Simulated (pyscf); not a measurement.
PySCF, gas phase, ωB97X-D3(BJ)/def2-SVP geometries.

### Question
For H₂Ga–AsH₂ (SMILES [GaH2][AsH2]) + SiH₄ (SMILES [SiH4]) → H₃Si–AsH–GaH₂ (SMILES [SiH3][AsH][GaH2]) + H₂ (SMILES [H][H]), a four-centre exchange (singlet surface; As–H, H–Si broken, As–Si, H–H formed), PBE/def2-TZVP gives ΔE‡ = 2.11 eV and ΔE = -0.24 eV (zero: the separated reactants). In which direction and how far do PBE0-D3(BJ)/def2-TZVP, M06-2X/def2-TZVP, ωB97M-D3(BJ)/def2-TZVP move these?

### Answer
PBE0-D3(BJ): ΔE‡ = 2.26 eV, ΔE = -0.28 eV; M06-2X: ΔE‡ = 2.57 eV, ΔE = -0.26 eV; ωB97M-D3(BJ): ΔE‡ = 2.61 eV, ΔE = -0.13 eV. PBE's barrier lies under all of them, by 0.15 to 0.49 eV. Its reaction energy lies among theirs. Low barriers are usual for a GGA, whose delocalisation error favours stretched bonds. On the reactant side the descent ends in a complex (not fully relaxed), 0.28 eV under the separated species and 2.76 eV under the saddle at ωB97X-D3(BJ)/def2-TZVP. At ωB97X-D3(BJ) the barrier from the zero used here is 2.48 eV. H₃Si–AsH–GaH₂ is taken in a folded form, in which an Si–H bond leans towards the electron-poor Ga. This is the saddle that the search found; another between the same sides may lie lower. Elements up to Kr have no core potential and no relativistic terms here.
